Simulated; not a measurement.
The first iterations of a band of BFH2 (4 atoms, charge 0, multiplicity 1).

All numbers below come from an electronic-structure code, RKS PBE0-D4/def2-TZVP.

```json
{
 "movable images": "9",
 "climbing image": "yes",
 "spring": "5.0 eV/Å²",
 "optimiser": "quadratic models (default)",
 "start path": "through a guess of the saddle point",
 "force threshold": "0.05 eV/Å",
 "iteration limit": "60",
 "end points": "relaxed"
}
```

Initial state:

```xyz
4
Properties=species:S:1:pos:R:3
B 0.307 0.000 0.129
F 0.364 0.000 1.444
H 1.341 0.000 -0.475
H -0.775 0.000 -0.384
```

Final state:

```xyz
4
Properties=species:S:1:pos:R:3
B -0.364 0.001 -0.425
F 1.796 0.000 1.503
H 1.092 0.000 0.862
H -1.287 0.000 -1.226
```

| iteration | highest image above the first end (eV) | largest band force component (eV/Å) |
| --- | --- | --- |
| 1 | 6.484 | 5.688 |
| 2 | 5.572 | 3.139 |
| 3 | 5.441 | 3.564 |
| 4 | 5.400 | 2.745 |

Problem. Does the band converge within its limit, and where does its top end?

Solution. The forces met the threshold. It ended after 13 iterations with the highest image 5.157 eV above the first end. Neighbouring images differ by up to 2.0 eV, so the band resolves the path poorly. A vibrational analysis at the climbing image gives one clearly imaginary mode, 185i cm⁻¹: a first-order saddle point. The orbitals stay closed-shell, which can raise the energy where a bond breaks towards radicals; this wasn't checked here.

Run time: 96 s on 1 thread of Arm Neoverse V1 (shared host), peak memory 0.12 GiB.
